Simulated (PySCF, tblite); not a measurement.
# C₄H₆N₂: protonation, part 4 of 4

tblite 0.8.0 and PySCF 2.14.0. Atoms count from 0. Earlier steps stand in the parts before.

## Step 32: Single point (C₄H₇N₂+, C[N@H+]1C=CN=C1): HF/def2-TZVP

Geometry: PBE0-D3(BJ)/def2-SVP.

Job settings and geometry (Å):

```
{"job": {"kind": "sp", "xc": "HF", "basis": "def2-TZVP", "grid": 2, "scf": {"conv": 1e-06}}, "charge": 1, "multiplicity": 1}
C     -1.584367    -0.110473    -0.224570
N     -0.288252     0.043697     0.517560
C      0.709782    -0.991292     0.253389
C      1.814053    -0.364126    -0.172799
N      1.634649     1.034367    -0.213411
C      0.462136     1.285665     0.171617
H     -2.236842     0.734332     0.028537
H     -1.362136    -0.121783    -1.298500
H     -2.051001    -1.054484     0.080999
H      0.463181    -2.039323     0.414533
H      2.764037    -0.808757    -0.469550
H     -0.038433     2.252872     0.272196
H     -0.491684     0.070422     1.531685
```

Log:

```text
final grid: 104424 points
cycle   1  E = -264.0744018504  dE =  1.937e+00  |g| = 7.578e-01  |ddm| = 2.575e+00
cycle   2  E = -264.1962264263  dE = -1.218e-01  |g| = 5.109e-01  |ddm| = 8.636e-01
cycle   3  E = -264.2495489321  dE = -5.332e-02  |g| = 9.757e-02  |ddm| = 3.071e-01
cycle   4  E = -264.2526536039  dE = -3.105e-03  |g| = 3.760e-02  |ddm| = 1.041e-01
cycle   5  E = -264.2530898748  dE = -4.363e-04  |g| = 8.838e-03  |ddm| = 3.798e-02
cycle   6  E = -264.2531458301  dE = -5.596e-05  |g| = 5.012e-03  |ddm| = 1.367e-02
cycle   7  E = -264.2531589964  dE = -1.317e-05  |g| = 1.691e-03  |ddm| = 7.302e-03
cycle   8  E = -264.2531609965  dE = -2.000e-06  |g| = 5.374e-04  |ddm| = 2.972e-03
cycle   9  E = -264.2531612171  dE = -2.206e-07  |g| = 1.829e-04  |ddm| = 9.458e-04
converged SCF energy = -264.2531612171
```

Run time: 3.1 s. Hardware: 1 thread of Arm Neoverse V1, shared host.

## Step 33: Single point (C4H7N2+, C[N@H+]1C=CN=C1): HF/def2-TZVP in dichloromethane

Geometry: PBE0-D3(BJ)/def2-SVP.

The job, as its differences from that of step 32:

```diff
@@ -1,2 +1,2 @@
-{"job": {"kind": "sp", "xc": "HF", "basis": "def2-TZVP", "grid": 2, "scf": {"conv": 1e-06}}, "charge": 1, "multiplicity": 1}
+{"job": {"kind": "sp", "xc": "HF", "basis": "def2-TZVP", "grid": 2, "solvent": "dichloromethane", "scf": {"conv": 1e-06}}, "charge": 1, "multiplicity": 1}
 C     -1.584367    -0.110473    -0.224570
```

Log:

```text
final grid: 104424 points
cycle   1  E = -264.1861238058  dE =  1.826e+00  |g| = 7.159e-01  |ddm| = 2.575e+00
cycle   2  E = -264.3062949427  dE = -1.202e-01  |g| = 4.306e-01  |ddm| = 7.261e-01
cycle   3  E = -264.3437140202  dE = -3.742e-02  |g| = 8.600e-02  |ddm| = 2.582e-01
cycle   4  E = -264.3462325870  dE = -2.519e-03  |g| = 3.043e-02  |ddm| = 1.044e-01
cycle   5  E = -264.3465229935  dE = -2.904e-04  |g| = 7.096e-03  |ddm| = 3.035e-02
cycle   6  E = -264.3465610293  dE = -3.804e-05  |g| = 3.876e-03  |ddm| = 1.231e-02
cycle   7  E = -264.3465689545  dE = -7.925e-06  |g| = 1.333e-03  |ddm| = 5.272e-03
cycle   8  E = -264.3465703539  dE = -1.399e-06  |g| = 4.934e-04  |ddm| = 2.404e-03
cycle   9  E = -264.3465705508  dE = -1.969e-07  |g| = 1.531e-04  |ddm| = 1.086e-03
converged SCF energy = -264.3465705508
```

Run time: 3.7 s. Hardware: 1 thread of Arm Neoverse V1, shared host.

## Step 34: Protonation: HF/def2-TZVP

This step combines the energies above: geometries from PBE0-D3(BJ)/def2-SVP, zero-point and thermal terms from PBE0-D3(BJ)/def2-SVP.

Job settings and geometry (Å):

```
{"job": {"kind": "pa", "geom": {"xc": "PBE0", "basis": "def2-SVP", "d3": "d3bj", "grid": 1}, "hess": 1, "level": {"xc": "HF", "basis": "def2-TZVP", "scf": {"conv": 1e-06}, "solvents": ["dichloromethane"]}}, "charge": 0, "multiplicity": 1}
C     -1.665625    -0.125508    -0.114105
N     -0.240584     0.052764    -0.019177
C      0.713422    -0.933633    -0.051990
C      1.918492    -0.283654     0.079336
N      1.723959     1.062988     0.190898
C      0.426946     1.231009     0.128964
H     -2.153999     0.856779    -0.073692
H     -1.940804    -0.610624    -1.062737
H     -2.045035    -0.736475     0.719126
H      0.453776    -1.983846    -0.163377
H      2.914725    -0.724741     0.097299
H     -0.101491     2.184087     0.184765
```

Output (the driver's rows laid out field by field):

```text
protonation site by site, HF/def2-TZVP // PBE0-D3(BJ)/def2-SVP

row 1
  formula                 C4H7N2
  charge                  1
  multiplicity            1
  smiles                  C[n+]1cc[nH]c1
  kept                    yes
  pieces                  1
  point_group             Cs
  atom                    4
  element                 N
  electronic              1019.87
  enthalpy                989.54
  free_energy             957.23
  solution                dichloromethane 1144.83
  share_gas               1.0
  share_solution          dichloromethane 1.0

row 2
  formula                 C4H7N2
  charge                  1
  multiplicity            1
  smiles                  C[N@H+]1C=CN=C1
  kept                    yes
  pieces                  1
  point_group             C1
  atom                    1
  element                 N
  electronic              814.89
  enthalpy                788.72
  free_energy             755.81
  solution                dichloromethane 969.72
  share_gas               5.161e-36
  share_solution          dichloromethane 2.099e-31
```

It took 20 s on 1 thread of Arm Neoverse V1, shared host.

Energy given off on adding a proton (kJ/mol, gas phase, 298 K for the thermal columns):

```
site          product  electronic  enthalpy  free energy
  N4   C[n+]1cc[nH]c1      1019.9     989.5        957.2
  N1  C[N@H+]1C=CN=C1       814.9     788.7        755.8
```

Free energies in a continuum (kJ/mol, same sign; the bare proton is left unsolvated, so these are no solution acidities or basicities): dichloromethane: N4 1144.8, N1 969.7.

## Step 35: Single point (C4H6N2): OPBE/def2-TZVP

Geometry: PBE0-D3(BJ)/def2-SVP.

The job, as its differences from that of step 34:

```diff
@@ -1,2 +1,2 @@
-{"job": {"kind": "pa", "geom": {"xc": "PBE0", "basis": "def2-SVP", "d3": "d3bj", "grid": 1}, "hess": 1, "level": {"xc": "HF", "basis": "def2-TZVP", "scf": {"conv": 1e-06}, "solvents": ["dichloromethane"]}}, "charge": 0, "multiplicity": 1}
+{"job": {"kind": "sp", "xc": "OPBE", "basis": "def2-TZVP", "grid": 2}, "charge": 0, "multiplicity": 1}
 C     -1.665625    -0.125508    -0.114105
```

Log:

```text
coarse grid: 10192 points
cycle   1  E = -265.4926794132  dE =  8.442e-01  |g| = 4.864e-01  |ddm| = 2.711e+00
cycle   2  E = -265.2791833559  dE =  2.135e-01  |g| = 1.048e+00  |ddm| = 2.330e+00
cycle   3  E = -265.5437224528  dE = -2.645e-01  |g| = 2.329e-01  |ddm| = 1.902e+00
cycle   4  E = -265.5562355025  dE = -1.251e-02  |g| = 5.855e-02  |ddm| = 2.048e-01
cycle   5  E = -265.5568257688  dE = -5.903e-04  |g| = 3.222e-02  |ddm| = 6.237e-02
cycle   6  E = -265.5570668114  dE = -2.410e-04  |g| = 8.696e-03  |ddm| = 2.615e-02
cycle   7  E = -265.5570844145  dE = -1.760e-05  |g| = 2.170e-03  |ddm| = 6.863e-03
cycle   8  E = -265.5570854121  dE = -9.976e-07  |g| = 6.399e-04  |ddm| = 2.384e-03
final grid: 99048 points
cycle   9  E = -265.5164382341  dE = -2.005e-04  |g| = 7.511e-03  |ddm| = 1.195e-01
cycle  10  E = -265.5164251677  dE =  1.307e-05  |g| = 1.037e-02  |ddm| = 2.055e-02
cycle  11  E = -265.5164508358  dE = -2.567e-05  |g| = 2.828e-03  |ddm| = 1.249e-02
cycle  12  E = -265.5164526753  dE = -1.839e-06  |g| = 6.292e-04  |ddm| = 2.302e-03
cycle  13  E = -265.5164527528  dE = -7.754e-08  |g| = 2.616e-04  |ddm| = 5.566e-04
cycle  14  E = -265.5164527689  dE = -1.605e-08  |g| = 7.949e-05  |ddm| = 2.373e-04
cycle  15  E = -265.5164527704  dE = -1.568e-09  |g| = 1.985e-05  |ddm| = 6.782e-05
converged SCF energy = -265.5164527704
```

Wall time 24 s (1 thread of Arm Neoverse V1, shared host).

## Step 36: Single point (C4H7N2+, C[n+]1cc[nH]c1): OPBE/def2-TZVP

Geometry: PBE0-D3(BJ)/def2-SVP.

Job settings and geometry (Å):

```
{"job": {"kind": "sp", "xc": "OPBE", "basis": "def2-TZVP", "grid": 2}, "charge": 1, "multiplicity": 1}
C     -1.669149    -0.118512    -0.124034
N     -0.230441     0.082767    -0.011998
C      0.718570    -0.915057    -0.051510
C      1.936748    -0.318168     0.090874
N      1.693738     1.026371     0.213245
C      0.381860     1.253003     0.149438
H     -2.173951     0.853397    -0.083996
H     -1.897951    -0.606820    -1.080273
H     -2.019035    -0.744656     0.707268
H      0.453853    -1.962346    -0.177110
H      2.938458    -0.740232     0.113666
H     -0.104376     2.224687     0.217590
H      2.399502     1.748192     0.334297
```

Log:

```text
coarse grid: 10808 points
cycle   1  E = -265.9168521089  dE =  1.094e+00  |g| = 3.386e-01  |ddm| = 2.692e+00
cycle   2  E = -265.8558171454  dE =  6.103e-02  |g| = 5.816e-01  |ddm| = 5.964e-01
cycle   3  E = -265.9385860244  dE = -8.277e-02  |g| = 1.370e-01  |ddm| = 4.417e-01
cycle   4  E = -265.9431168127  dE = -4.531e-03  |g| = 4.761e-02  |ddm| = 1.145e-01
cycle   5  E = -265.9435799252  dE = -4.631e-04  |g| = 1.731e-02  |ddm| = 3.300e-02
cycle   6  E = -265.9436363267  dE = -5.640e-05  |g| = 5.527e-03  |ddm| = 1.173e-02
cycle   7  E = -265.9436427217  dE = -6.395e-06  |g| = 2.311e-03  |ddm| = 4.559e-03
final grid: 104424 points
cycle   8  E = -265.9014899777  dE = -1.982e-04  |g| = 9.771e-03  |ddm| = 1.211e-01
cycle   9  E = -265.9014193587  dE =  7.062e-05  |g| = 1.993e-02  |ddm| = 1.778e-02
cycle  10  E = -265.9015085242  dE = -8.917e-05  |g| = 4.159e-03  |ddm| = 1.290e-02
cycle  11  E = -265.9015129259  dE = -4.402e-06  |g| = 3.797e-04  |ddm| = 2.801e-03
cycle  12  E = -265.9015129463  dE = -2.041e-08  |g| = 2.248e-04  |ddm| = 3.658e-04
cycle  13  E = -265.9015129573  dE = -1.099e-08  |g| = 9.599e-05  |ddm| = 2.087e-04
cycle  14  E = -265.9015129598  dE = -2.472e-09  |g| = 1.279e-05  |ddm| = 7.074e-05
converged SCF energy = -265.9015129598
```

It took 25 s on 1 thread of Arm Neoverse V1, shared host.

## Step 37: Single point (C4H7N2+, C[N@H+]1C=CN=C1): OPBE/def2-TZVP

Geometry: PBE0-D3(BJ)/def2-SVP.

Job settings and geometry (Å):

```
{"job": {"kind": "sp", "xc": "OPBE", "basis": "def2-TZVP", "grid": 2}, "charge": 1, "multiplicity": 1}
C     -1.584367    -0.110473    -0.224570
N     -0.288252     0.043697     0.517560
C      0.709782    -0.991292     0.253389
C      1.814053    -0.364126    -0.172799
N      1.634649     1.034367    -0.213411
C      0.462136     1.285665     0.171617
H     -2.236842     0.734332     0.028537
H     -1.362136    -0.121783    -1.298500
H     -2.051001    -1.054484     0.080999
H      0.463181    -2.039323     0.414533
H      2.764037    -0.808757    -0.469550
H     -0.038433     2.252872     0.272196
H     -0.491684     0.070422     1.531685
```

Log:

```text
coarse grid: 10808 points
cycle   1  E = -265.7891813049  dE =  1.008e+00  |g| = 5.208e-01  |ddm| = 2.704e+00
cycle   2  E = -265.4535449937  dE =  3.356e-01  |g| = 1.322e+00  |ddm| = 1.294e+00
cycle   3  E = -265.8467102750  dE = -3.932e-01  |g| = 1.884e-01  |ddm| = 9.266e-01
cycle   4  E = -265.8528233850  dE = -6.113e-03  |g| = 9.517e-02  |ddm| = 1.576e-01
cycle   5  E = -265.8546968979  dE = -1.874e-03  |g| = 2.452e-02  |ddm| = 6.416e-02
cycle   6  E = -265.8548048220  dE = -1.079e-04  |g| = 1.210e-02  |ddm| = 2.395e-02
cycle   7  E = -265.8548395924  dE = -3.477e-05  |g| = 3.707e-03  |ddm| = 9.689e-03
cycle   8  E = -265.8548430734  dE = -3.481e-06  |g| = 4.420e-04  |ddm| = 2.807e-03
final grid: 104424 points
cycle   9  E = -265.8148859005  dE = -1.959e-04  |g| = 8.931e-03  |ddm| = 9.374e-02
cycle  10  E = -265.8148731062  dE =  1.279e-05  |g| = 1.155e-02  |ddm| = 1.533e-02
cycle  11  E = -265.8149044560  dE = -3.135e-05  |g| = 2.006e-03  |ddm| = 8.366e-03
cycle  12  E = -265.8149051954  dE = -7.394e-07  |g| = 9.841e-04  |ddm| = 1.738e-03
cycle  13  E = -265.8149054245  dE = -2.291e-07  |g| = 2.630e-04  |ddm| = 7.365e-04
cycle  14  E = -265.8149054392  dE = -1.468e-08  |g| = 7.949e-05  |ddm| = 2.230e-04
cycle  15  E = -265.8149054402  dE = -9.693e-10  |g| = 4.156e-05  |ddm| = 6.885e-05
converged SCF energy = -265.8149054402
```

Wall time 27 s (1 thread of Arm Neoverse V1, shared host).

## Step 38: Protonation: OPBE/def2-TZVP

This step combines the energies above: geometries from PBE0-D3(BJ)/def2-SVP, zero-point and thermal terms from PBE0-D3(BJ)/def2-SVP.

Job settings and geometry (Å):

```
{"job": {"kind": "pa", "geom": {"xc": "PBE0", "basis": "def2-SVP", "d3": "d3bj", "grid": 1}, "hess": 1, "level": {"xc": "OPBE", "basis": "def2-TZVP"}}, "charge": 0, "multiplicity": 1}
C     -1.665625    -0.125508    -0.114105
N     -0.240584     0.052764    -0.019177
C      0.713422    -0.933633    -0.051990
C      1.918492    -0.283654     0.079336
N      1.723959     1.062988     0.190898
C      0.426946     1.231009     0.128964
H     -2.153999     0.856779    -0.073692
H     -1.940804    -0.610624    -1.062737
H     -2.045035    -0.736475     0.719126
H      0.453776    -1.983846    -0.163377
H      2.914725    -0.724741     0.097299
H     -0.101491     2.184087     0.184765
```

Output (the driver's rows laid out field by field):

```text
protonation site by site, OPBE/def2-TZVP // PBE0-D3(BJ)/def2-SVP

row 1
  formula                 C4H7N2
  charge                  1
  multiplicity            1
  smiles                  C[n+]1cc[nH]c1
  kept                    yes
  pieces                  1
  point_group             Cs
  atom                    4
  element                 N
  electronic              1010.98
  enthalpy                980.65
  free_energy             948.34
  share_gas               1.0

row 2
  formula                 C4H7N2
  charge                  1
  multiplicity            1
  smiles                  C[N@H+]1C=CN=C1
  kept                    yes
  pieces                  1
  point_group             C1
  atom                    1
  element                 N
  electronic              783.59
  enthalpy                757.42
  free_energy             724.51
  share_gas               6.119e-40
```

Wall time 76 s (1 thread of Arm Neoverse V1, shared host).

Energy given off on adding a proton (kJ/mol, gas phase, 298 K for the thermal columns):

```
site          product  electronic  enthalpy  free energy
  N4   C[n+]1cc[nH]c1      1011.0     980.6        948.3
  N1  C[N@H+]1C=CN=C1       783.6     757.4        724.5
```

## Step 39: Results

The summary covers parts 1 to 4.

```
                                            quantity                  value
           strongest single infrared mode (GFN2-xTB)  1483 cm⁻¹, 105 km/mol
                        zero-point energy (GFN2-xTB)          60.4 kcal/mol
                                         point group                     Cs
                rotational constants (main isotopes)   9.23, 3.63, 2.65 GHz
  proton affinity (−ΔH), N4 (wB97X-D3(BJ)/def2-TZVP)           978.0 kJ/mol
  proton affinity (−ΔH), N1 (wB97X-D3(BJ)/def2-TZVP)           770.1 kJ/mol
proton affinity (−ΔH), N4 (wB97X-D3(BJ)/ma-def2-SVP)           973.8 kJ/mol
proton affinity (−ΔH), N1 (wB97X-D3(BJ)/ma-def2-SVP)           750.6 kJ/mol
            proton affinity (−ΔH), N4 (HF/def2-TZVP)           989.5 kJ/mol
            proton affinity (−ΔH), N1 (HF/def2-TZVP)           788.7 kJ/mol
          proton affinity (−ΔH), N4 (OPBE/def2-TZVP)           980.6 kJ/mol
          proton affinity (−ΔH), N1 (OPBE/def2-TZVP)           757.4 kJ/mol
```

In words: All 30 modes are real, so the xTB geometry is a minimum. The strongest single mode, at 1483 cm⁻¹, is carried by N1, C5, C2, H7. GFN2-xTB is a fitted tight-binding method: band positions and strengths are rough. Its intensities can rank the bands wrongly. Over 6 steps the energy fell by 0.045 eV; of the close pairs, C5–H11 changed most, 1.072 to 1.091 Å (PBE0/def2-SVP). At wB97X-D3(BJ)/def2-TZVP the proton affinity (−ΔH) runs from 770.1 kJ/mol (N1) to 978.0 kJ/mol (N4). At wB97X-D3(BJ)/ma-def2-SVP the proton affinity (−ΔH) runs from 750.6 kJ/mol (N1) to 973.8 kJ/mol (N4). At HF/def2-TZVP the proton affinity (−ΔH) runs from 788.7 kJ/mol (N1) to 989.5 kJ/mol (N4). At OPBE/def2-TZVP the proton affinity (−ΔH) runs from 757.4 kJ/mol (N1) to 980.6 kJ/mol (N4).
